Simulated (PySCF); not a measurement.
Lewis adducts of In(F)3. All species are isolated molecules in the gas phase. One relaxed conformer stands for each flexible species; it need not be the lowest. Strings in code marks are SMILES.

All values below come from PBE-D3(BJ)/def2-TZVP // PBE0-D4/def2-SVP (PySCF 2.14.0). All candidates: neutral, multiplicity 1. 

```yaml
HOMO–LUMO gap: 4.97 eV
LUMO: -3.30 eV
HOMO: -8.28 eV
```

Say which member has these values.
A. [In(F)3(NH3)]
B. [In(F)3(CH3OH)]
C. `c1ccncc1`
D. [In(F)3(H2O)]

B, [In(F)3(CH3OH)]. The others give [In(F)3(NH3)]: 5.28 eV, -2.78 eV, -8.06 eV; [In(F)3(H2O)]: 5.10 eV, -3.46 eV, -8.56 eV; `c1ccncc1`: 4.06 eV, -1.78 eV, -5.83 eV
